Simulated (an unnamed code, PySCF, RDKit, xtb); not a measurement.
**C6H10: which of the isomers drawn lies lowest?**

A sample of isomers of C6H10 is drawn. Aim: find which of them has the lowest free energy at 298.15 K, then its properties. The sample is small against all isomers, and the most stable one of this formula need not be in it.

Plan: many cheap relaxations first (GFN2-xTB), then density-functional screening, relaxation at r2SCAN-D4/def2-SVP, vibrations (at GFN2-xTB) and a final energy. The numbers are computed, not measured.

## 1. Candidates

Isomers were taken from a list of plausible structures; this is a sample, not all of them. That gives 3 candidates.

```
label               SMILES     spin
 c048          C=CC1(C)CC1  singlet
 c499   C=C[C@@H]1C[C@H]1C  singlet
 c895  C=C[C@@H]1C[C@@H]1C  singlet
```

Candidates are built by distance geometry, with a force field where one applies, in up to four conformers (letters a to d).

## 2. Cheap relaxation of all starts

All 4 starts are relaxed the same way. One of them, c895a (taken from a list of positional isomers, embedded by distance geometry and MMFF94), in full:

The input, start.xyz:

```xyz
16
c895a
C      0.942188    -0.126793     1.451378
C     -0.322153     0.280164     1.644810
C     -1.079639     1.182151     0.769613
C     -2.565035     1.026387     0.585164
C     -1.631480     0.726969    -0.602062
C     -1.532436    -0.731302    -1.016047
H      1.511085     0.180594     0.612729
H      1.371350    -0.831256     2.167204
H     -0.884324    -0.120312     2.500831
H     -0.677068     2.230049     0.757070
H     -3.062438     0.221292     1.072463
H     -3.133009     1.887715     0.486336
H     -1.615908     1.399309    -1.395101
H     -2.272191    -0.907223    -1.792827
H     -1.667532    -1.452844    -0.225911
H     -0.564060    -0.886837    -1.495978
```

On the command line:

```
xtb start.xyz --gfn 2 --opt
```

Standard output (excerpt; [...] marks lines left out):

```text
* xtb version 6.7.1
[...]
          :  # basis functions                  34          :
[...]
          :  # electrons                        34          :
[...]
          :  Hamiltonian                  GFN2-xTB          :
[...]
          :  net charge                          0          :
          :  unpaired electrons                  0          :
[...]
   *** convergence criteria satisfied after 10 iterations ***
[...]
   *** GEOMETRY OPTIMIZATION CONVERGED AFTER 29 ITERATIONS ***
[...]
   *** convergence criteria satisfied after 3 iterations ***
[...]
         ::                     SUMMARY                     ::
         :::::::::::::::::::::::::::::::::::::::::::::::::::::
         :: total energy             -17.890267018803 Eh    ::
         :: gradient norm              0.000324220964 Eh/a0 ::
         :: HOMO-LUMO gap              4.872740398852 eV    ::
         ::.................................................::
         :: SCC energy               -18.202574977847 Eh    ::
         :: -> isotropic ES            0.003042453442 Eh    ::
         :: -> anisotropic ES          0.004915080247 Eh    ::
         :: -> anisotropic XC          0.013201785994 Eh    ::
         :: -> dispersion             -0.009151870440 Eh    ::
         :: repulsion energy           0.312307959044 Eh    ::
         :: add. restraining           0.000000000000 Eh    ::
         :: total charge              -0.000000000000 e     ::
         :::::::::::::::::::::::::::::::::::::::::::::::::::::
[...]
        17        2.0000           -0.3801868             -10.3454 (HOMO)
        18                         -0.2011169              -5.4727 (LUMO)
[...]
          | TOTAL ENERGY              -17.890267018803 Eh   |
          | GRADIENT NORM               0.000324220964 Eh/α |
          | HOMO-LUMO GAP               4.872740398852 eV   |
           -------------------------------------------------
[...]
```

## 3. The minima found

4 of the 4 relaxations converged; the search merged 1 into others by its test of bonds and energy. 3 distinct structures remain:

```
label  start         SMILES after     spin  energy (kcal/mol)
c499a  drawn   C=C[C@@H]1C[C@H]1C  singlet                0.0
c895a  drawn  C=C[C@@H]1C[C@@H]1C  singlet                1.1
c048b  drawn          C=CC1(C)CC1  singlet                1.2
```

## 4. Second filter: single points

A choice of the minima (the low ones first, few conformers of a pattern, up to a cap) and the lowest that fell apart get a single point at r2SCAN-D4/def2-SVP on the tight-binding geometry, and one at HF/STO-3G for comparison. Some singlets are also tried as triplets at the same geometry (label ending in t). The first, c499a:

The input, input.yaml:

```yaml
crystal:
  periodic: [false, false, false]
  atoms:
    - {symbol: C, position_ang: [0.479676, -1.467510, -1.590385]}
    - {symbol: C, position_ang: [-0.182655, -1.768582, -0.485593]}
    - {symbol: C, position_ang: [-1.151454, -0.879424, 0.166343]}
    - {symbol: C, position_ang: [-1.293933, -0.897362, 1.669421]}
    - {symbol: C, position_ang: [-2.383976, -1.460839, 0.818059]}
    - {symbol: C, position_ang: [-3.702316, -0.742074, 0.692629]}
    - {symbol: H, position_ang: [1.179088, -2.150024, -2.040984]}
    - {symbol: H, position_ang: [0.348102, -0.520593, -2.087530]}
    - {symbol: H, position_ang: [-0.031728, -2.727024, -0.004429]}
    - {symbol: H, position_ang: [-1.271079, 0.081002, -0.320717]}
    - {symbol: H, position_ang: [-1.467312, 0.044759, 2.167116]}
    - {symbol: H, position_ang: [-0.668477, -1.576779, 2.228655]}
    - {symbol: H, position_ang: [-2.472250, -2.540813, 0.793177]}
    - {symbol: H, position_ang: [-4.180664, -0.984726, -0.255171]}
    - {symbol: H, position_ang: [-3.557973, 0.334940, 0.739981]}
    - {symbol: H, position_ang: [-4.373582, -1.035185, 1.498749]}
basis:
  gaussian:
    orbitals: def2-SVP
hamiltonian:
  xc: r2scan
  dispersion: d4
scf:
  lower_state_search: off
output: {orbitals: {seedname: orbitals}}
```

On the command line:

```
dft run input.yaml --threads 2 --pin off --max-ram 5220MiB --events-out events.jsonl --progress --plain --runs-dir runs
```

Standard output (excerpt; [...] marks lines left out):

```text
Warning: RAYON_NUM_THREADS=2 ignored (pool sized by the plan → 2); use --threads N
Functional definition: r2SCAN
  name "r2SCAN"
[...]
1528 factors; their error is unknown
[...]
mean field -6375.19593866 eV, -234.2841294828 hartree, gradient 5.0e-6 eV, S^2 0.000000; 0 other end points of the search recorded, 0 dependent functions left out
reference -6375.19595003 eV, -234.2841299006 hartree; 23, 23 occupied and 111, 111 virtual orbitals, 1528 factors
Total energy: -6375.27969251 eV, -234.2872073798 hartree
Checks for a lower state left out: stability, starts, cluster_reference, orbital_swaps, neighbouring_geometries, increment
```

Wall time 3.6 s (2 threads of Arm Neoverse V1, shared host); peak memory 0.16 GiB.

Relative energies in kcal/mol, each column from its lowest structure that stays in one piece:

```
 label               SMILES     spin  GFN2-xTB  HF/STO-3G  r2SCAN-D4/def2-SVP
 c499a   C=C[C@@H]1C[C@H]1C  singlet       0.0        0.0                 0.0
 c895a  C=C[C@@H]1C[C@@H]1C  singlet       1.1        1.2                 1.1
 c048b          C=CC1(C)CC1  singlet       1.2        2.5                 2.3
c048bt          C=CC1(C)CC1  triplet         –          –                92.9
c499at   C=C[C@@H]1C[C@H]1C  triplet         –          –                94.7
```

## 5. Refinement at r2SCAN-D4/def2-SVP

3 candidates are relaxed at r2SCAN-D4/def2-SVP (chosen among the lowest in one piece). The first, c499a:

Edit input.yaml of step 4 so:

```diff
@@ -23,3 +23,3 @@
 hamiltonian:
-  xc: r2scan
+  xc: {name: r2SCAN}
   dispersion: d4
@@ -27,2 +27,3 @@
   lower_state_search: off
-output: {orbitals: {seedname: orbitals}}
+relax:
+  f_tol: 0.006
```

On the command line:

```
dft run input.yaml --threads 2 --pin off --max-ram 5220MiB --events-out events.jsonl --progress --plain --runs-dir runs
```

Standard output (excerpt; [...] marks lines left out):

```text
Warning: RAYON_NUM_THREADS=2 ignored (pool sized by the plan → 2); use --threads N
[...]
[... 2 set-up lines as earlier in the session ...]
[...]
1528 factors; their error is unknown
[...]
mean field -6375.19593618 eV, -234.2841293914 hartree, gradient 6.3e-6 eV, S^2 0.000000; 0 other end points of the search recorded, 0 dependent functions left out
[...]
reference -6375.19594754 eV, -234.2841298092 hartree; 23, 23 occupied and 111, 111 virtual orbitals, 1528 factors
[...]
Atom 12 at    -2.454809    -2.553980     0.790747 Å, force    -0.000010     0.000181    -0.000513 eV/Å
Atom 13 at    -4.219965    -0.996060    -0.246547 Å, force     0.000021     0.000167    -0.002243 eV/Å
Atom 14 at    -3.576758     0.347255     0.728633 Å, force     0.000355     0.001029    -0.000582 eV/Å
Atom 15 at    -4.394049    -1.015809     1.526443 Å, force    -0.000841    -0.000727    -0.000096 eV/Å
Dipole moment:    -0.127294     0.014125     0.094657 e Å
Checks for a lower state left out: stability, starts, cluster_reference, orbital_swaps, neighbouring_geometries, increment
```

Wall time 31 s (2 threads of Arm Neoverse V1, shared host); peak memory 0.17 GiB.

Energy change by step (eV): 0.0000, -0.0548, -0.0597, -0.0598, -0.0601, -0.0601, -0.0601, -0.0601.

After the run. Bond lengths: C1–C2 1.340 Å, C2–C3 1.473 Å, C3–C4 1.519 Å, C3–C5 1.519 Å, C4–C5 1.497 Å, C5–C6 1.507 Å, C1–H7 1.093 Å, C1–H8 1.096 Å, C2–H9 1.100 Å, C3–H10 1.097 Å, C4–H11 1.095 Å, C4–H12 1.095 Å, C5–H13 1.098 Å, C6–H14 1.102 Å, C6–H15 1.102 Å, C6–H16 1.103 Å. Some angles: C1–C2–C3 125.4°, C2–C3–C4 120.0°, C2–C3–C5 120.1°, C4–C3–C5 59.0°, C3–C4–C5 60.5°, C3–C5–C4 60.5°, C3–C5–C6 119.9°, C4–C5–C6 120.9°, C1–C2–H9 119.1°, C3–C2–H9 115.5°.

## 6. The relaxed candidates

```
label     spin  r2SCAN-D4/def2-SVP (kcal/mol)  r2SCAN-D4/def2-SVP, relaxed (kcal/mol)  time
c499a  singlet                            0.0                                     0.0  31 s
c895a  singlet                            1.1                                     1.1  47 s
c048b  singlet                            2.3                                     2.3  28 s
```

c499a: Bond lengths: C1–C2 1.340 Å, C2–C3 1.473 Å, C3–C4 1.519 Å, C3–C5 1.519 Å, C4–C5 1.497 Å, C5–C6 1.507 Å, C1–H7 1.093 Å, C1–H8 1.096 Å, C2–H9 1.100 Å, C3–H10 1.097 Å, C4–H11 1.095 Å, C4–H12 1.095 Å, C5–H13 1.098 Å, C6–H14 1.102 Å, C6–H15 1.102 Å, C6–H16 1.103 Å. Some angles: C1–C2–C3 125.4°, C2–C3–C4 120.0°, C2–C3–C5 120.1°, C4–C3–C5 59.0°, C3–C4–C5 60.5°, C3–C5–C4 60.5°, C3–C5–C6 119.9°, C4–C5–C6 120.9°, C1–C2–H9 119.1°, C3–C2–H9 115.5°.

c895a: Bond lengths: C1–C2 1.341 Å, C2–C3 1.474 Å, C3–C4 1.519 Å, C3–C5 1.524 Å, C4–C5 1.497 Å, C5–C6 1.509 Å, C1–H7 1.096 Å, C1–H8 1.093 Å, C2–H9 1.098 Å, C3–H10 1.096 Å, C4–H11 1.096 Å, C4–H12 1.094 Å, C5–H13 1.097 Å, C6–H14 1.102 Å, C6–H15 1.100 Å, C6–H16 1.102 Å. Some angles: C1–C2–C3 124.8°, C2–C3–C4 120.4°, C2–C3–C5 121.7°, C4–C3–C5 58.9°, C3–C4–C5 60.7°, C3–C5–C4 60.4°, C3–C5–C6 122.2°, C4–C5–C6 121.5°, C1–C2–H9 118.7°, C3–C2–H9 116.4°.

c048b: Bond lengths: C1–C2 1.340 Å, C2–C3 1.492 Å, C3–C4 1.515 Å, C3–C5 1.518 Å, C3–C6 1.518 Å, C5–C6 1.496 Å, C1–H7 1.093 Å, C1–H8 1.096 Å, C2–H9 1.099 Å, C4–H10 1.101 Å, C4–H11 1.103 Å, C4–H12 1.103 Å, C5–H13 1.095 Å, C5–H14 1.095 Å, C6–H15 1.095 Å, C6–H16 1.095 Å. Some angles: C1–C2–C3 127.3°, C2–C3–C4 114.7°, C2–C3–C5 118.3°, C2–C3–C6 118.3°, C4–C3–C5 117.7°, C4–C3–C6 117.7°, C5–C3–C6 59.0°, C3–C5–C6 60.5°, C3–C6–C5 60.5°, C1–C2–H9 118.1°.

## 7. Are they minima? Harmonic frequencies

The lowest few go on as finalists. In this search the thermal terms come from GFN2-xTB at its own nearest minimum. The first, c499a:

The input, start.xyz:

```xyz
16
c499a
C      0.507869    -1.468676    -1.606139
C     -0.183070    -1.763318    -0.496120
C     -1.154552    -0.876136     0.165503
C     -1.296795    -0.900213     1.677643
C     -2.392689    -1.458553     0.825100
C     -3.715054    -0.745627     0.700633
H      1.211664    -2.180599    -2.045583
H      0.390268    -0.502934    -2.109967
H     -0.035884    -2.743117    -0.018303
H     -1.290526     0.101614    -0.313313
H     -1.471157     0.057884     2.178207
H     -0.655026    -1.591966     2.232384
H     -2.454809    -2.553980     0.790747
H     -4.219965    -0.996060    -0.246547
H     -3.576758     0.347255     0.728633
H     -4.394049    -1.015809     1.526443
```

On the command line:

```
xtb start.xyz --gfn 2 --ohess tight
```

Standard output (excerpt; [...] marks lines left out):

```text
[...]
         ::                     SUMMARY                     ::
         :::::::::::::::::::::::::::::::::::::::::::::::::::::
         :: total energy             -17.891965280905 Eh    ::
         :: gradient norm              0.000213218522 Eh/a0 ::
         :: HOMO-LUMO gap              4.883216775376 eV    ::
         ::.................................................::
         :: SCC energy               -18.204695980087 Eh    ::
         :: -> isotropic ES            0.003108917546 Eh    ::
         :: -> anisotropic ES          0.004711258556 Eh    ::
         :: -> anisotropic XC          0.013275455640 Eh    ::
         :: -> dispersion             -0.008846940653 Eh    ::
         :: repulsion energy           0.312730699182 Eh    ::
         :: add. restraining           0.000000000000 Eh    ::
         :: total charge               0.000000000000 e     ::
         :::::::::::::::::::::::::::::::::::::::::::::::::::::
[...]
          | TOTAL ENERGY              -17.891965280905 Eh   |
          | TOTAL ENTHALPY            -17.743865978992 Eh   |
          | TOTAL FREE ENERGY         -17.782181501200 Eh   |
          | GRADIENT NORM               0.000213280154 Eh/α |
[...]
```

## 8. Thermal terms of the finalists

As xtb prints them, at 298.15 K, with its own treatment of low modes:

```
label               SMILES     spin  lowest mode (cm⁻¹)  zero-point (kcal/mol)  G − E (kcal/mol)
c499a   C=C[C@@H]1C[C@H]1C  singlet                  86                   88.0              68.9
c895a  C=C[C@@H]1C[C@@H]1C  singlet                  77                   88.1              68.9
c048b          C=CC1(C)CC1  singlet                 104                   88.0              69.1
```

## 9. Energies at the top level

Each finalist gets a single point at CCSD(T)/def2-SVP + MP2/def2-TZVPP - MP2/def2-SVP.

c499a, CCSD(T)/def2-SVP:

The input, input.yaml:

```yaml
crystal:
  periodic: [false, false, false]
  atoms:
    - symbol: C
      position_ang: [0.507869, -1.468676, -1.606139]
    - symbol: C
      position_ang: [-0.183070, -1.763318, -0.496120]
    - symbol: C
      position_ang: [-1.154552, -0.876136, 0.165503]
    - symbol: C
      position_ang: [-1.296795, -0.900213, 1.677643]
    - symbol: C
      position_ang: [-2.392689, -1.458553, 0.825100]
    - symbol: C
      position_ang: [-3.715054, -0.745627, 0.700633]
    - symbol: H
      position_ang: [1.211664, -2.180599, -2.045583]
    - symbol: H
      position_ang: [0.390268, -0.502934, -2.109967]
    - symbol: H
      position_ang: [-0.035884, -2.743117, -0.018303]
    - symbol: H
      position_ang: [-1.290526, 0.101614, -0.313313]
    - symbol: H
      position_ang: [-1.471157, 0.057884, 2.178207]
    - symbol: H
      position_ang: [-0.655026, -1.591966, 2.232384]
    - symbol: H
      position_ang: [-2.454809, -2.553980, 0.790747]
    - symbol: H
      position_ang: [-4.219965, -0.996060, -0.246547]
    - symbol: H
      position_ang: [-3.576758, 0.347255, 0.728633]
    - symbol: H
      position_ang: [-4.394049, -1.015809, 1.526443]
basis:
  gaussian: {orbitals: def2-SVP}
correlation: {method: ccsd_t, frozen_orbitals: {H: 0, C: 1}}
```

On the command line:

```
dft run input.yaml --threads 2 --pin off --max-ram 5220MiB --events-out events.jsonl --progress --plain --runs-dir runs
```

Standard output (excerpt; [...] marks lines left out):

```text
Warning: RAYON_NUM_THREADS=2 ignored (pool sized by the plan → 2); use --threads N
Functional definition: HF
  name "HF"
[...]
1395 factors; integrals over basis functions are off by at most 1.5e-3 eV
[...]
mean field -6335.13811277 eV, -232.8120315336 hartree, gradient 1.6e-6 eV, S^2 0.000000; 0 other end points of the search recorded, 0 dependent functions left out
6 core orbitals not correlated: weight in the atoms' cores, before any rotation towards them, 1.000 or more for the frozen orbitals, at most 0.000 for the correlated occupied ones
reference -6335.13811277 eV, -232.8120315336 hartree; 17, 17 occupied and 111, 111 virtual orbitals, 1395 factors
second order -22.56506157 eV of doubles, -0.00000000 eV of singles
cycle   1  -23.63247243 eV  change    -1.1e0 eV  update   9.9e-2
[...]
cycle   8  -24.38256368 eV  change   -1.1e-6 eV  update   4.0e-5
perturbative correction -0.85229618 eV, -0.0313213070 hartree
Total energy: -6360.37297264 eV, -233.7393955288 hartree
```

Run time: 41 s. Hardware: 2 threads of Arm Neoverse V1, shared host; peak memory 1 GiB.

## 10. c499a at MP2/def2-TZVPP

The input, input.yaml:

```yaml
crystal:
  periodic: [false, false, false]
  atoms:
    - {symbol: C, position_ang: [0.507869, -1.468676, -1.606139]}
    - {symbol: C, position_ang: [-0.183070, -1.763318, -0.496120]}
    - {symbol: C, position_ang: [-1.154552, -0.876136, 0.165503]}
    - {symbol: C, position_ang: [-1.296795, -0.900213, 1.677643]}
    - {symbol: C, position_ang: [-2.392689, -1.458553, 0.825100]}
    - {symbol: C, position_ang: [-3.715054, -0.745627, 0.700633]}
    - {symbol: H, position_ang: [1.211664, -2.180599, -2.045583]}
    - {symbol: H, position_ang: [0.390268, -0.502934, -2.109967]}
    - {symbol: H, position_ang: [-0.035884, -2.743117, -0.018303]}
    - {symbol: H, position_ang: [-1.290526, 0.101614, -0.313313]}
    - {symbol: H, position_ang: [-1.471157, 0.057884, 2.178207]}
    - {symbol: H, position_ang: [-0.655026, -1.591966, 2.232384]}
    - {symbol: H, position_ang: [-2.454809, -2.553980, 0.790747]}
    - {symbol: H, position_ang: [-4.219965, -0.996060, -0.246547]}
    - {symbol: H, position_ang: [-3.576758, 0.347255, 0.728633]}
    - {symbol: H, position_ang: [-4.394049, -1.015809, 1.526443]}
basis:
  gaussian:
    orbitals: def2-TZVPP
correlation:
  method: mp2
  frozen_orbitals: {H: 0, C: 1}
```

On the command line:

```
dft run input.yaml --threads 2 --pin off --max-ram 5220MiB --events-out events.jsonl --progress --plain --runs-dir runs
```

Standard output (excerpt; [...] marks lines left out):

```text
Warning: RAYON_NUM_THREADS=2 ignored (pool sized by the plan → 2); use --threads N
[... 2 set-up lines as earlier in the session ...]
[...]
1906 factors; integrals over basis functions are off by at most 1.0e-3 eV
[...]
mean field -6341.96268574 eV, -233.0628299642 hartree, gradient 1.4e-6 eV, S^2 0.000000; 0 other end points of the search recorded, 0 dependent functions left out
6 core orbitals not correlated: weight in the atoms' cores, before any rotation towards them, 1.000 or more for the frozen orbitals, at most 0.000 for the correlated occupied ones
reference -6341.96268574 eV, -233.0628299642 hartree; 17, 17 occupied and 303, 303 virtual orbitals, 1906 factors
second order -27.39945959 eV of doubles, -0.00000000 eV of singles
Total energy: -6369.36214533 eV, -234.0697415322 hartree
```

Run time: 15 s. Hardware: 2 threads of Arm Neoverse V1, shared host; peak memory 1 GiB.

## 11. c895a at CCSD(T)/def2-SVP

The input, input.yaml:

```yaml
crystal:
  periodic: [false, false, false]
  atoms:
    - {symbol: C, position_ang: [1.032592, 0.200262, 1.902777]}
    - {symbol: C, position_ang: [-0.183388, 0.024554, 1.366208]}
    - {symbol: C, position_ang: [-0.899989, 1.027329, 0.558199]}
    - {symbol: C, position_ang: [-2.416524, 1.103332, 0.594348]}
    - {symbol: C, position_ang: [-1.736584, 0.631560, -0.653090]}
    - {symbol: C, position_ang: [-1.848195, -0.798665, -1.120128]}
    - {symbol: H, position_ang: [1.586367, 1.135530, 1.764248]}
    - {symbol: H, position_ang: [1.511214, -0.581681, 2.498503]}
    - {symbol: H, position_ang: [-0.703055, -0.927523, 1.537575]}
    - {symbol: H, position_ang: [-0.375014, 1.985513, 0.466475]}
    - {symbol: H, position_ang: [-2.930110, 0.350471, 1.202902]}
    - {symbol: H, position_ang: [-2.880457, 2.093879, 0.614785]}
    - {symbol: H, position_ang: [-1.691885, 1.363682, -1.469066]}
    - {symbol: H, position_ang: [-2.724430, -0.924026, -1.777005]}
    - {symbol: H, position_ang: [-1.968184, -1.498259, -0.279557]}
    - {symbol: H, position_ang: [-0.955010, -1.107896, -1.687501]}
basis:
  gaussian: {orbitals: def2-SVP}
correlation: {method: ccsd_t, frozen_orbitals: {H: 0, C: 1}}
```

On the command line:

```
dft run input.yaml --threads 2 --pin off --max-ram 5220MiB --events-out events.jsonl --progress --plain --runs-dir runs
```

Standard output (excerpt; [...] marks lines left out):

```text
Warning: RAYON_NUM_THREADS=2 ignored (pool sized by the plan → 2); use --threads N
[... 2 set-up lines as earlier in the session ...]
[...]
1396 factors; integrals over basis functions are off by at most 1.3e-3 eV
[...]
mean field -6335.07582313 eV, -232.8097424313 hartree, gradient 2.0e-6 eV, S^2 0.000000; 0 other end points of the search recorded, 0 dependent functions left out
6 core orbitals not correlated: weight in the atoms' cores, before any rotation towards them, 1.000 or more for the frozen orbitals, at most 0.000 for the correlated occupied ones
reference -6335.07582313 eV, -232.8097424313 hartree; 17, 17 occupied and 111, 111 virtual orbitals, 1396 factors
second order -22.57891538 eV of doubles, -0.00000000 eV of singles
cycle   1  -23.64480586 eV  change    -1.1e0 eV  update   9.9e-2
[...]
cycle   8  -24.39561579 eV  change   -2.5e-6 eV  update   3.8e-5
perturbative correction -0.85375165 eV, -0.0313747945 hartree
Total energy: -6360.32519057 eV, -233.7376395700 hartree
```

It took 42 s on 2 threads of Arm Neoverse V1, shared host; peak memory 1 GiB.

For c048b the log finds that unrestricted Hartree-Fock orbitals lie lower, a sign to watch the closed-shell reference there.

[end of part 1 of 2]
